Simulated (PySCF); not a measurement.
Structure problem from calculated spectra and properties.

Formula: C4H3N.

- Couplings: largest of the computed one-bond spin–spin couplings (means over like bonds): 13C–13C +264.1, 13C–1H +139.0 (×3), 13C–13C +78.2, 15N–13C -61.2, 15N–13C -11.8 Hz [B3LYP/pcJ-1]
- NMR, other nuclei: isotropic shieldings of nuclei other than C and H, by class: 89 (1 N) ppm [GIAO PBE0/pcSseg-1]
- Dipole: 4.18 D [PBE0/pcSseg-1]
- 1H NMR: chemical shifts (computed TMS as zero) by class: 2.14 (3 H) ppm [GIAO PBE0/pcSseg-1]
- Rotational structure: rotational constants A, B, C: 159.252, 2.234, 2.234 GHz [GFN2-xTB]
- 13C NMR: chemical shifts (computed TMS as zero) by class: 185.4 (1 C), 67.1 (1 C), 56.5 (1 C), 3.4 (1 C) ppm [GIAO PBE0/pcSseg-1]

Electronic properties: PySCF, gas phase, density fitting. Levels stand in brackets. Isolated species at its GFN2-xTB geometry, gas phase. Each NMR value is the plain mean over a class of atoms that symmetry, rotation or inversion makes alike.

Q: Propose a structure and show how it fits.

A: Numbering: `[C-:1]#[N+:2][C:3]#[C:4][CH3:5]`. 4 carbons fall into 4 classes; from least to most shielded: isocyanide carbon [C1] (185.4 ppm), alkyne carbon [C3] (67.1 ppm), alkyne carbon [C4] (56.5 ppm), propargylic carbon [C5] (3.4 ppm). All hydrogens form one class (2.14 ppm): methyl hydrogen. The other shieldings belong to: 89 ppm, isocyanide nitrogen [N2]. The couplings run between: +264.1 Hz, alkyne carbon [C3] and alkyne carbon [C4]; +139.0 Hz, propargylic carbon [C5] and its hydrogen (with 2 like pairs); +78.2 Hz, alkyne carbon [C4] and propargylic carbon [C5]; -61.2 Hz, isocyanide nitrogen [N2] and alkyne carbon [C3]; -11.8 Hz, isocyanide nitrogen [N2] and isocyanide carbon [C1]. The optimised geometry has point group C3v and is a prolate symmetric top. Structure: propynyl isocyanide, `[C-]#[N+]C#CC`. Computed isomers that give other values at the same levels: `C=C=CC#N` (13C chemical shifts (computed TMS as zero) by class: 233.8 (1 C), 116.6 (1 C), 83.9 (1 C), 71.7 (1 C) ppm); `[C-]#[N+]CC#C` (rotational constant A: 19.158 GHz; this holds for the one conformer computed); `C#CCC#N` (13C chemical shifts (computed TMS as zero) by class: 118.3 (1 C), 79.6 (1 C), 77.0 (1 C), 8.8 (1 C) ppm). The assignments are read from this structure; whether some other isomer fits the data as well wasn't checked.

Cost: 5 timed runs behind this (inputs of 8 atoms) took 5.8 to 18 s of wall time each (median 9.1 s), on one thread (processor not recorded). Of these: PBE0/pcSseg-1 NMR shielding (3 runs), 5.8 to 9.2 s each; B3LYP/pcJ-1 indirect spin-spin coupling, 18 s. The times give a sense of scale, and aren't a controlled comparison.
